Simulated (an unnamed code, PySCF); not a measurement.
Gas-phase reaction (SMILES): OO (H2O2) + H+ -> O[OH2+]; protonation at O, whose ΔH is minus the proton affinity.

Geometries: B3LYP-D3(BJ)/def2-TZVP minima from the unnamed code, one conformer each, not searched for the lowest. Cores are frozen in the correlated levels unless marked. No spin-orbit coupling. No relativistic terms. CBS marks a two-point X^-3 extrapolation of the correlation energy; Hartree-Fock from the larger set. Thermal terms are rigid-rotor harmonic-oscillator values from B3LYP-D3(BJ) frequencies (PySCF) at 298.15 K and 1 atm. 1 Eh = 627.5095 kcal/mol. The proton has no electrons: its energy is zero and its thermal terms are those of translation.

```
species    E, CCSD(T)/CBS(cc-pVTZ,cc-pVQZ) (unnamed code) (Eh)  E, wB97M-V/def2-TZVPD (unnamed code) (Eh)  H - E (Eh)  G - E (Eh)
---------  ---------------------------------------------  -----------------------------------  ----------  ----------
OO (H2O2)                                     -151.43536                           -151.57076     0.03051     0.00468
H+                                               0.00000                              0.00000     0.00236    -0.01000
O[OH2+]                                       -151.70040                           -151.83248     0.04335     0.01657
```

**Question.** Work out ΔE and ΔH, ΔG, ΔS and the equilibrium constant at 298.15 K at the first level, then ΔH at the second.

**Answer.** 
1. ΔE = [(-151.70040)] - [(-151.43536) + (0.00000)] = -0.26504 Eh = -166.3 kcal/mol at CCSD(T)/CBS(cc-pVTZ,cc-pVQZ).
2. The terms H - E add up to 0.01048 Eh, so ΔH = (-0.26504 + (0.01048))×627.5095 = -159.7 kcal/mol.
3. The terms G - E add up to 0.02189 Eh, so ΔG = -152.6 kcal/mol, and ΔS = (0.01048 - (0.02189))×627509.5/298.15 = -24.0 cal/(mol K).
4. log10 K = -ΔG/(RT ln 10) = 111.9, with RT ln 10 = 1.3642 kcal/mol.
5. At wB97M-V/def2-TZVPD the same steps give ΔE = -164.2 and ΔH = -157.7 kcal/mol, a shift of +2.0 from the first level.
6. These values are not checked against measurement here, since the tables used lack a sound gas-phase enthalpy of formation for at least one species, or one in the same ion convention.
